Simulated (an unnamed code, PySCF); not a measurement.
## C4H8 (SMILES C=C(C)C): properties at several levels of theory

**Molecular properties.** Dipole moment: 0.58 D (PBE/def2-TZVP, PySCF) [1]. Highest occupied level: -5.91 eV (PBE/def2-TZVP, PySCF) [1]. Mean static polarisability: 52.1 bohr³ (PBE/def2-TZVP, PySCF) [1]. Orbital gap: 5.38 eV (PBE/def2-TZVP, PySCF) [1]. Atomisation energy: 1160.7 kcal/mol (CCSD(T)/CBS(cc-pVTZ,cc-pVQZ) + [CCSDT(Q) - CCSD(T)]/cc-pVDZ + core + X2C, the unnamed code) [2]. Atomisation energy De: 1157.6 kcal/mol (RI-MP2/CBS(cc-pVTZ,cc-pVQZ)+[CCSD(T)-MP2]/cc-pVTZ, the unnamed code) [3]. Dipole moment: 0.5 D (measured (NIST CCCBDB, as tabulated in the package chemicals)) [4].

[1] gas phase, geometry PBE0-D3(BJ)/def2-SVP. [2] electronic, to ground-state atoms. No spin-orbit coupling. [3] geometry B3LYP-D3(BJ)/def2-TZVP (unnamed code). Frozen core, no spin-orbit coupling. [4] gas phase.

Levels differ between rows, so values are not all on one footing.
